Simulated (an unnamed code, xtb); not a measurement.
CH3BSi+: which of two structures lies lower

Structure a is a doublet given by its coordinates and structure b is a doublet given by its coordinates. Both are isolated ions in the gas phase, relaxed with PBE0-D3(BJ)/def2-SVP.

a (Å):

```yaml
atoms:
  - { symbol: C, position_ang: [0.3669, -0.5696, -0.0387] }
  - { symbol: B, position_ang: [-0.8389, -1.3840, -0.2121] }
  - { symbol: Si, position_ang: [-0.8024, 0.9618, 0.1922] }
  - { symbol: H, position_ang: [-1.7507, -2.1455, -0.2871] }
  - { symbol: H, position_ang: [0.7024, -0.2576, -1.0642] }
  - { symbol: H, position_ang: [1.2392, -0.8521, 0.5780] }
```

Close contacts (Å): C1–B2 1.47, C1–Si3 1.94, B2–Si3 2.38, C1–H5 1.12, C1–H6 1.11, B2–H4 1.19.

b (Å):

```xyz
6

C     0.6613   -0.1485   -0.3819
B     0.4798    0.0746    1.0750
Si    0.2807    0.3790    3.0792
H     1.7606   -0.2047   -0.5535
H     0.2291   -1.1074   -0.7238
H     0.2772    0.6881   -0.9947
```

Close contacts (Å): C1–B2 1.49, B2–Si3 2.04, C1–H4 1.11, C1–H5 1.11, C1–H6 1.11.

Estimate E(b) − E(a) at the level CCSD(T)/def2-TZVP.

Too close to call at this level: CCSD(T)/def2-TZVP gives E(b) − E(a) = +0.97 kJ/mol.

Level by level:

| level | geometry | E(b) − E(a) (kJ/mol) | departure from the last row (kJ/mol) | job, with rough time for the two |
| --- | --- | --- | --- | --- |
| PBE0-D3(BJ)/def2-SVP | PBE0-D3(BJ)/def2-SVP | +2.75 | +1.77 | optimisation, 72 s |
| HF/def2-TZVP | PBE0-D3(BJ)/def2-SVP | −22.62 | −23.59 | part of the CCSD(T) run |
| MP2/def2-TZVP | PBE0-D3(BJ)/def2-SVP | +22.82 | +21.85 | part of the CCSD(T) run |
| CCSD(T)/def2-TZVP | PBE0-D3(BJ)/def2-SVP | +0.97 |  | single point, 68 s |

The largest departure from CCSD(T)/def2-TZVP is that of HF/def2-TZVP, 23.59 kJ/mol. Levels run at GFN2-xTB geometries aren't shown.

With harmonic frequencies from PBE0-D3(BJ)/def2-SVP (ideal gas, rigid rotor, one conformer each, 298.15 K, 1 atm): the zero-point term adds +6.71 kJ/mol; ΔH is +8.02 and ΔG +7.41 kJ/mol.

The T1 diagnostic of structure b is large, so the coupled-cluster value is less sure. Open shells are spin-unrestricted, with notable spin contamination under HF/def2-TZVP, MP2/def2-TZVP, CCSD(T)/def2-TZVP. The correlated steps freeze 7 core orbitals. Mirror images aren't counted in ΔG. Codes used: unnamed code; the last row on 1 thread of Arm Neoverse V1 on a shared host.

Time and hardware: 12 timed runs behind this (inputs of 6 atoms), on one thread of Arm Neoverse V1. The machines were shared, so the times are rough. The unnamed code was a development build.
